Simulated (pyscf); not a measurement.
Structures and frequencies: ωB97X-D3(BJ)/def2-SVP in PySCF.

For H₃Si–GaH–AsH₂ -> Ga–AsH₂ [singlet] + SiH₄, a 1,1-elimination (singlet surface; Ga–Si, Ga–H broken, H–Si formed), PBE/def2-TZVP gives ΔE‡ = 30.7 kcal/mol and ΔE = +15.0 kcal/mol (zero: the reactant's lowest minimum found). In which direction and how far do PBE0-D3(BJ)/def2-TZVP, M06-2X/def2-TZVP, ωB97M-D3(BJ)/def2-TZVP move these?

PBE0-D3(BJ): ΔE‡ = 35.0 kcal/mol, ΔE = +18.5 kcal/mol; M06-2X: ΔE‡ = 36.2 kcal/mol, ΔE = +13.1 kcal/mol; ωB97M-D3(BJ): ΔE‡ = 37.1 kcal/mol, ΔE = +12.8 kcal/mol. PBE's barrier lies under all of them, by 4.3 to 6.4 kcal/mol. Its reaction energy lies among theirs. On the product side the descent ends in a complex (not fully relaxed), 6.1 kcal/mol under the separated species and 26.0 kcal/mol under the saddle at ωB97X-D3(BJ)/def2-TZVP. At ωB97X-D3(BJ)/def2-TZVP the barrier from the zero used here is 39.7 kcal/mol. This is the saddle that the search found; another between the same sides may lie lower. Elements up to Kr have no core potential and no relativistic terms here.
